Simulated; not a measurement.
MgSiP2 (I-42d, No. 122) was calculated with LDA (PAW).

Numerical settings: plane-wave cutoff 520 eV, 8×8×8 k mesh, scalar-relativistic PAW data made under PBE.

Computed at the level's own relaxed cell.

```
MgP2Si
1.0
   -2.83989     2.83989     5.02604
    2.83989    -2.83989     5.02604
    2.83989     2.83989    -5.02604
Mg Si P
2 2 4
Direct
  0.00000   0.00000   0.00000
  0.75000   0.25000   0.50000
  0.50000   0.50000   0.00000
  0.25000   0.75000   0.50000
  0.87500   0.83361   0.45861
  0.16639   0.62500   0.04139
  0.37500   0.41639   0.54139
  0.58361   0.12500   0.95861
```

Problem. Give the elastic tensor (Voigt notation, GPa, ions relaxed, in the Cartesian axes of the cell as printed).

Solution. 
```
  126.9    57.1    67.8     0.0     0.0     0.0
   57.1   126.9    67.8     0.0     0.0     0.0
   67.8    67.8    83.3     0.0     0.0     0.0
    0.0     0.0     0.0    51.5     0.0     0.0
    0.0     0.0     0.0     0.0    51.5     0.0
    0.0     0.0     0.0     0.0     0.0    37.8
```

Note: the relaxation could not lower the start's symmetry, so the cell can be a saddle point above a distorted one.

The program is a quantum-chemistry and plane-wave code.
